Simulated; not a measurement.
Input file for the program: R-BHLYP/def2-TZVPPD on H2O (SMILES O) with ghost functions. Files ending in .json are basis or fitting sets from the Basis Set Exchange.

Input:
```yaml
crystal:
  periodic: [false, false, false]
  atoms:
    - {symbol: O, position_ang: [0.94141999, 0.08063314, 2.47672263]}
    - {symbol: H, position_ang: [0.57033749, -0.79574738, 2.65206878]}
    - {symbol: H, position_ang: [0.30577096, 0.73560710, 2.79757694]}
basis:
  gaussian:
    orbitals: def2-TZVPPD.json
    ghost_atoms:
      - {symbol: B, position_ang: [1.22284798, 0.28758192, 0.80215111]}
      - {symbol: Ge, position_ang: [-0.61922060, -0.01846758, -0.12897739]}
      - {symbol: H, position_ang: [2.03320530, -0.56622599, 0.58764307]}
      - {symbol: H, position_ang: [1.62735527, 1.41308246, 0.76436332]}
      - {symbol: H, position_ang: [-0.56440854, 0.02659387, -1.67015228]}
      - {symbol: H, position_ang: [-1.24588378, -1.39665935, 0.23701645]}
      - {symbol: H, position_ang: [-1.70654344, 1.01015974, 0.29427011]}
hamiltonian:
  xc: {name: BHLYP}
scf: {lower_state_search: off}
```

Output:

```
WARN dft: RAYON_NUM_THREADS=1 ignored (pool sized by the plan → 1); use --threads N
Functional definition: BHLYP
these checks for a lower state are left out or cut short: stability, starts, cluster_reference, orbital_swaps, neighbouring_geometries, increment
integrals: 0.16 GiB planned
1094 factors; their error is unknown
mean field: 1.34 GiB planned
mean field evaluation 1: about -2076.3977 eV, gradient 4.5e1 eV
mean field evaluation 2: about -2074.6436 eV, gradient 5.5e1 eV
mean field evaluation 4: about -2079.6071 eV, gradient 1.8e-1 eV
mean field evaluation 8: about -2079.6223 eV, gradient 1.9e-2 eV
mean field -2079.62225393 eV, -76.4247082135 hartree, gradient 1.7e-6 eV, S^2 0.000000; 0 other end points of the search recorded, 0 dependent functions left out
reference -2079.62237654 eV, -76.4247127193 hartree; 5, 5 occupied and 245, 245 virtual orbitals, 1094 factors
Total energy: -2079.62237654 eV, -76.4247127193 hartree
Checks for a lower state left out: stability, starts, cluster_reference, orbital_swaps, neighbouring_geometries, increment
```

Self-consistency was reached.

Cost: about 5 core-seconds (a rough figure).
